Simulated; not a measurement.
C3H4FN can be A, `CC(F)=C=N`, or B, `FC1C=NC1`.

Gas-phase electronic energies from the program, PBE0-D4/def2-TZVP geometries. CCSD(T)/CBS is the MP2 limit (def2-TZVPP, def2-QZVPP) plus CCSD(T) − MP2 in def2-TZVPP, frozen cores. DFT in def2-TZVPP. B3LYP here is the variant with VWN-RPA as its local correlation; programs differ in this. Each species was taken in one conformer, which may not be the lowest.

A:

```xyz
9

C     0.3064   -0.0710   -1.2612
C     0.0619    0.5569    0.0563
F     0.4182    1.8600    0.1475
C    -0.4344   -0.0334    1.1157
N    -1.0306   -0.5717    2.0396
H    -0.0109   -1.1141   -1.2489
H     1.3687   -0.0325   -1.5200
H    -0.2537    0.4520   -2.0421
H    -0.4256   -1.0461    2.7129
```

B:

```xyz
9

F    -1.7453   -0.7551    0.1758
C    -0.6728    0.0859    0.3199
C     0.5974   -0.4733    0.8854
N     1.3749   -0.1832   -0.0889
C     0.2314    0.3028   -0.9094
H    -1.0210    1.0048    0.8014
H     0.8770   -0.9291    1.8334
H     0.3514    1.3218   -1.2836
H     0.0070   -0.3747   -1.7339
```

(1) Which isomer does CCSD(T)/CBS put lower? Give the gap. (An estimate is asked.)

(2) Give E(B) − E(A) in kcal/mol with HF/def2-TZVPP, MP2/def2-TZVPP, CCSD/def2-TZVPP, CCSD(T)/def2-TZVPP, B3LYP-D4, PBE-D4, B3LYP. (An estimate is asked.)

(3) Does the order hold for the free energy at 298.15 K (harmonic terms from PBE0-D4)? (Estimate.)

Largest T1 diagnostic: 0.013.

Results:

(1) Computed: B, by 0.7 kcal/mol.

(2) Computed: HF/def2-TZVPP 0.3, MP2/def2-TZVPP -1.2, CCSD/def2-TZVPP -1.0, CCSD(T)/def2-TZVPP -0.7, B3LYP-D4 5.6, PBE-D4 4.2, B3LYP 6.1. The order is the other way round with HF/def2-TZVPP, B3LYP-D4, PBE-D4, B3LYP.

(3) The program gave: No: G(B) − G(A) = +1.6 kcal/mol, for one conformer each.

From BLYP to BHLYP (50 % exact exchange), in def2-TZVPP and without D4, E(B) − E(A) moves by −6.7 kcal/mol. Leaving LDA and LC-ωPBE aside and taking each functional with its dispersion term where it has one, the values, not all of them listed here, spread over 10.3 kcal/mol, from PBE-QIDH to BLYP-D4. LDA lies −2.1 kcal/mol from PBE without D4.

Wall times of runs on species here (9 atoms): BLYP-D4/def2-TZVPP single point (2 runs), 2 to 2.2 s each; LC-wPBE/def2-TZVPP single point (2 runs), 2.5 to 2.8 s each; PBE0-D4/def2-TZVPP single point (2 runs), 2.6 to 2.8 s each; MP2/def2-QZVPP single point (2 runs), 23 to 24 s each; PBE0-D4/def2-TZVP relaxation (2 runs), 28 to 37 s each; PBE0-D4/def2-TZVP vibrational analysis (2 runs), 1.9 to 2.3 min each. They ran on 2 threads of Arm Neoverse V2. The hosts were shared, and the program was a development build.
